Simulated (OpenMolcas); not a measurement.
# A workflow on SiNH4F (SMILES N[SiH2]F), part 2 of 3

OpenMolcas 26.06.

### 5 An energy scan at SC-NEVPT2(2,2)/ANO-RCC-VDZP (DKH2, pt2 variant SC-NEVPT2) (run 4)

Input file step4.input:

```
>>> COPY $CurrDir/step2.RasOrb $Project.RasOrb
>>> ForEach K in (1, 2, 3, 4, 5, 6, 7, 8, 9)

&GATEWAY
 Coord=$CurrDir/point$K.xyz
 Basis=ANO-RCC-VDZP
 Group=NoSym

&SEWARD

&RASSCF
 FileOrb=$Project.RasOrb
 Spin=1
 Nactel=2 0 0
 Inactive=16
 Ras2=2
 OrbListing=Nothing

&CASPT2
 SC-NEVPT2
 Frozen=7
>>> EndDo
```

Command:

```bash
export MOLCAS_MEM=1860
pymolcas step4.input > step4.log
```

The log of the run:

```text
--- Start Module: gateway ---

                                              &GATEWAY

                       available to each process: 1.9 GB of memory, 1 thread

++    Symmetry information:
      ---------------------

                    Character Table for C1

                             E
                    a        1  x, y, xy, Rz, z, xz, Ry, yz, Rx, I
--

++    Basis set information:
      ----------------------

      Basis set label: N.ANO-RCC...3S2P1D.

      Electronic valence basis set:
      ------------------
      Associated Effective Charge   7.000000 au
      Associated Actual Charge      7.000000 au
      Nuclear Model: Point charge

      Shell  nPrim  nBasis  Cartesian Spherical Contaminant
         s      14       3        X
         p       9       2        X
         d       4       1                 X

      Basis set label: SI.ANO-RCC...4S3P1D.

      Electronic valence basis set:
      ------------------
      Associated Effective Charge  14.000000 au
      Associated Actual Charge     14.000000 au
      Nuclear Model: Point charge

      Shell  nPrim  nBasis  Cartesian Spherical Contaminant
         s      17       4        X
         p      12       3        X
         d       5       1                 X

      Basis set label: F.ANO-RCC...3S2P1D.

      Electronic valence basis set:
      ------------------
      Associated Effective Charge   9.000000 au
      Associated Actual Charge      9.000000 au
      Nuclear Model: Point charge

      Shell  nPrim  nBasis  Cartesian Spherical Contaminant
         s      14       3        X
         p       9       2        X
         d       4       1                 X

      Basis set label: H.ANO-RCC...2S1P.

      Electronic valence basis set:
      ------------------
      Associated Effective Charge   1.000000 au
      Associated Actual Charge      1.000000 au
      Nuclear Model: Point charge

      Shell  nPrim  nBasis  Cartesian Spherical Contaminant
         s       8       2        X
         p       4       1        X
--

++    Molecular structure info:
      -------------------------

                    ************************************************
                    **** Cartesian Coordinates / bohr, angstrom ****
                    ************************************************

     Center  Label                x              y              z                     x              y              z
        1      N1              -1.442052       0.349749      -1.095153             -0.763101       0.185079      -0.579530
        2      SI2              1.000608      -0.509510       0.791928              0.529499      -0.269621       0.419070
        3      F3               0.973398      -3.125418       1.568095              0.515100      -1.653900       0.829800
        4      H4              -1.489484      -0.092258      -2.944061             -0.788201      -0.048821      -1.557930
        5      H5              -3.181923       0.679506      -0.402001             -1.683801       0.359579      -0.212730
        6      H6               0.858501       0.986964       3.148983              0.454299       0.522279       1.666370
        7      H7               3.378450      -0.162367      -0.636139              1.787799      -0.085921      -0.336630

                    ***************************************
                    *    InterNuclear Distances / bohr    *
                    ***************************************

               1 N1            2 SI2           3 F3            4 H4            5 H5            6 H6
    1 N1       0.000000
    2 SI2      3.204058        0.000000
    3 F3       5.000407        2.728764        0.000000
    4 H4       1.901600        4.509132        5.968701        0.000000
    5 H5       1.901670        4.509189        5.968703        3.149926        0.000000
    6 H6       4.869423        2.795593        4.407278        6.618379        5.387861        0.000000
    7 H7       4.869312        2.795356        4.407107        5.387783        6.618313        4.690230

               7 H7
    7 H7       0.000000

                    *******************************************
                    *    InterNuclear Distances / angstrom    *
                    *******************************************

               1 N1            2 SI2           3 F3            4 H4            5 H5            6 H6
    1 N1       0.000000
    2 SI2      1.695514        0.000000
    3 F3       2.646101        1.444000        0.000000
    4 H4       1.006283        2.386130        3.158501        0.000000
    5 H5       1.006321        2.386160        3.158502        1.666869        0.000000
    6 H6       2.576787        1.479364        2.332231        3.502295        2.851133        0.000000
    7 H7       2.576729        1.479239        2.332141        2.851092        3.502260        2.481963

               7 H7
    7 H7       0.000000

                    **************************************
                    *    Valence Bond Angles / degree    *
                    **************************************
                          Atom centers                 Phi
                      4 H4       1 N1       5 H5       111.83
                      3 F3       2 SI2      6 H6       105.83
                      3 F3       2 SI2      7 H7       105.83
                      6 H6       2 SI2      7 H7       114.05
--

            Nuclear Potential Energy            124.12695846 au

--- Stop Module: gateway /rc=_RC_ALL_IS_WELL_ ---

--- Start Module: seward ---

                                              &SEWARD

[... 124 lines left out ...]
                                         RASSCF iterations: Energy and convergence statistics
[... 22 lines left out ...]
      conf/sym  11     Coeff  Weight
[... 24 lines left out ...]
      Final state energy(ies):
[... 89 lines left out ...]
      Spin density orbitals for root   1 are written to the SPDORB.1 file
[... 93 lines left out ...]
      Reference energy:        -446.0182130623
[... 16 lines left out ...]
      Total energy:            -446.4683654546
[... 293 lines left out ...]
      Convergence after 15 iterations
[... 16 lines left out ...]
      Natural orbitals and occupation numbers for root  1
[... 23 lines left out ...]
::    RASSCF root number  1 Total energy:   -446.04714113
[... 98 lines left out ...]
 ###    WARNING: User changed nr of frozen orbitals.                         ###
[... 84 lines left out ...]
      Total energy:            -446.5009733290
[... 15 lines left out ...]
      Reference weight:           0.88259
[... 299 lines left out ...]
      Note: transformation to natural orbitals
[... 12 lines left out ...]
      *                                                    Final results                                                     *
[... 20 lines left out ...]
      Von Neumann Entropy (Root   1) =  0.07960
[... 142 lines left out ...]
      Imaginary shift                            0.00
[... 40 lines left out ...]
      Reference weight:           0.87940
[... 27 lines left out ...]
::    SC-NEVPT2 Root  1     Total energy:   -446.49688292
[... 288 lines left out ...]
      printout of CI-coefficients larger than  0.05 for root  1
[... 12 lines left out ...]
++    Final optimization conditions:
[... 46 lines left out ...]
      Dipole Moment (debye):
[... 131 lines left out ...]
 Compute H0 matrices for state    1
[... 29 lines left out ...]
  FINAL SC-NEVPT2 RESULT:
[... 219 lines left out ...]
      Nuclear repulsion energy =  102.28536427
[... 90 lines left out ...]
      energy=    -445.956150
[... 15 lines left out ...]
      RASSCF energy for state  1                   -445.95615003
[... 95 lines left out ...]
      Natural orbitals for root   1 are written to the RASORB.1 file
[... 92 lines left out ...]
  FINAL PC-NEVPT2 RESULT:
[... 15 lines left out ...]
      Reference energy:        -445.9561500297
[... 286 lines left out ...]
                                         RASSCF iterations: Energy and convergence statistics
[... 22 lines left out ...]
      conf/sym  11     Coeff  Weight
[... 24 lines left out ...]
      Final state energy(ies):
[... 86 lines left out ...]
      Spin density orbitals for root   1 are written to the SPDORB.1 file
[... 93 lines left out ...]
      Reference energy:        -445.9044399723
[... 16 lines left out ...]
      Total energy:            -446.3582432683
[... 293 lines left out ...]
      Convergence after 36 iterations
[... 16 lines left out ...]
      Natural orbitals and occupation numbers for root  1
[... 23 lines left out ...]
::    RASSCF root number  1 Total energy:   -445.86610365
[... 95 lines left out ...]
 ###    WARNING: User changed nr of frozen orbitals.                         ###
[... 84 lines left out ...]
      Total energy:            -446.2994219092
[... 15 lines left out ...]
      Reference weight:           0.87861
[... 299 lines left out ...]
      Note: transformation to natural orbitals
[... 12 lines left out ...]
      *                                                    Final results                                                     *
[... 20 lines left out ...]
      Von Neumann Entropy (Root   1) =  0.94318
[... 141 lines left out ...]
      Imaginary shift                            0.00
[... 40 lines left out ...]
      Reference weight:           0.88453
[... 27 lines left out ...]
::    SC-NEVPT2 Root  1     Total energy:   -446.26499289
[... 288 lines left out ...]
      printout of CI-coefficients larger than  0.05 for root  1
[... 12 lines left out ...]
++    Final optimization conditions:
[... 46 lines left out ...]
      Dipole Moment (debye):
[... 11 lines left out ...]
      LoProp population analysis for root number:  1
      -----------------------------------------------

++    LoProp analysis:
      ----------------

++    Static properties:
      ------------------

      LoProp Charges per center

                   N1       SI2      F3       H4       H5       H6       H7
      Nuclear      7.0000  14.0000   9.0000   1.0000   1.0000   1.0000   1.0000
      Electronic  -7.7507 -13.4435  -9.0028  -0.7693  -0.7693  -1.1323  -1.1323

      Total       -0.7507   0.5565  -0.0028   0.2307   0.2307  -0.1323  -0.1323
--

      Natural Bond Order analysis for root number:  1

++    Natural Bond Order analysis
      ---------------------------
      Based on LoProp computed density
      -------------------------------------------------------------------------------------
      Atom A       Atom B       Bond Order
      -------------------------------------------------------------------------------------
      NBO located      0.999 non-bonded electrons on atom N1
      NBO located      0.909 non-bonded electrons on atom N1
      NBO located      0.997 non-bonded electrons on atom SI2
      NBO located      1.000 non-bonded electrons on atom SI2
      NBO located      1.000 non-bonded electrons on atom SI2
      NBO located      0.999 non-bonded electrons on atom SI2
      NBO located      0.999 non-bonded electrons on atom SI2
      NBO located      1.000 non-bonded electrons on atom F3
      NBO located      1.000 non-bonded electrons on atom F3
      NBO located      1.000 non-bonded electrons on atom F3
      The remaining    9.023 electrons are to be considered as diffuse
--

--

      Average orbitals are written to the RASORB file
      Natural orbitals for root   1 are written to the RASORB.1 file
      Spin density orbitals for root   1 are written to the SPDORB.1 file

--- Stop Module: rasscf /rc=_RC_ALL_IS_WELL_ ---
--- Module rasscf spent 2 seconds ---

--- Start Module: caspt2 ---

                                              &CASPT2

                       available to each process: 1.9 GB of memory, 1 thread

 ###############################################################################
 ###    WARNING: User changed nr of frozen orbitals.                         ###
 ###############################################################################

++    Wave function specifications:
      -----------------------------

      Number of closed shell electrons          18
      Number of electrons in active shells       2
      Max number of holes in RAS1 space          0
      Max number of electrons in RAS3 space      0
      Number of inactive orbitals                9
      Number of active orbitals                  2
      Number of secondary orbitals              48
      Spin quantum number                      0.0
      State symmetry                             1
      Number of CSFs                             3
      Number of CASSCF root(s) available         1
      NEVPT2 state passed to geometry opt.       1
      A file JOBMIX will be created
      This is a CASSCF or RASSCF reference function
--

++    Orbital specifications:
      -----------------------

      Symmetry species                           1
                                                 a
      Frozen orbitals                            7
      Inactive orbitals                          9
      Active orbitals                            2
      Secondary orbitals                        48
      Deleted orbitals                           0
      Number of basis functions                 66
--

++    NEVPT2 specifications:
      ----------------------

      Type of calculation                        SS-NEVPT2
      Internal contraction for energies          partially and strongly contracted
                                                 (PC-NEVPT2 and SC-NEVPT2)
      Denominator threshold for SC-NEVPT2        1.00E-09
      Fock operator                              state-specific
      0th-order Hamiltonian                      DYALL
      IPEA shift                                 0.00
      Real shift                                 0.00
      Imaginary shift                            0.00
      The input orbitals will be transformed to quasi-canonical
--

--------------------------------------------------------------------------------
 Estimated memory requirements:
  POLY3 :                   250070
  RHS:                      309882
  SIGMA :                   355840
  PRPCTL:                        0
 Available workspace:    232488078

++ NEVPT2 computation for group   1

********************************************************************************
 Multi-State initialization phase begins for group   1
--------------------------------------------------------------------------------
********************************************************************************
 Compute H0 matrices for state    1
--------------------------------------------------------------------------------
--------------------------------------------------------------------------------
 H0 matrices have been computed.

********************************************************************************
  NEVPT2 EQUATION SOLUTION
--------------------------------------------------------------------------------

  Total nr of NEVPT2 parameters:
   Before reduction:      151515
   After  reduction:      145839

 Variance of |WF0>:       1.6105407859
-----------------------------------------------------------------------------------------------------------------------------

  FINAL PC-NEVPT2 RESULT:

      Reference energy:        -445.8458001401
      E2 (Non-variational):      -0.4117449081
      E2 (Variational):          -0.4117449081
      Total energy:            -446.2575450482
      Residual norm:              0.0000000000
      Reference weight:           0.88581

      Contributions to the PC-NEVPT2 correlation energy
      Active & Virtual Only:         -0.0000200443
      One Inactive Excited:          -0.0639345944
      Two Inactive Excited:          -0.3477902694

  FINAL SC-NEVPT2 RESULT:

      Reference energy:        -445.8458001401
      E2 (Non-variational):      -0.4117274314
      E2 (Variational):          -0.4117274314
      Total energy:            -446.2575275715
      Residual norm:              0.0000000000
      Reference weight:           0.88584

      Contributions to the SC-NEVPT2 correlation energy
      Active & Virtual only:         -0.0000200613
      One Inactive Excited:          -0.0639173400
      Two Inactive Excited:          -0.3477900302

   (Skip denominator check etc. with SC-NEVPT2 wavefunction)

   (Skipping property calculation,
    use PROP keyword to activate)
--

  Total SC-NEVPT2 energies:
::    SC-NEVPT2 Root  1     Total energy:   -446.25752757

  A NEW JOBIPH FILE NAMED 'JOBMIX' IS PREPARED.
********************************************************************************
--- Stop Module: caspt2 /rc=_RC_ALL_IS_WELL_ ---

>>> END FOREACH

.##################.
.# Happy landing! #.
.##################.

    Timing: Wall=115.85 User=102.01 System=13.62
```

It took 1.9 min on 1 thread of Intel Xeon Platinum 8259CL at 2.50GHz (Skylake/Cascade Lake), shared host; peak memory 0.42 GiB.

The scan, from its lowest point:

```
F3–Si2 (Å)  energy (kJ/mol)
     1.444             85.3
     1.605              0.0
     1.765             10.4
     2.006             91.8
     2.327            224.9
     2.728            374.4
     3.209            529.8
     3.851            619.2
     4.814            638.8
```

(Part 2 of 3 ends here.)
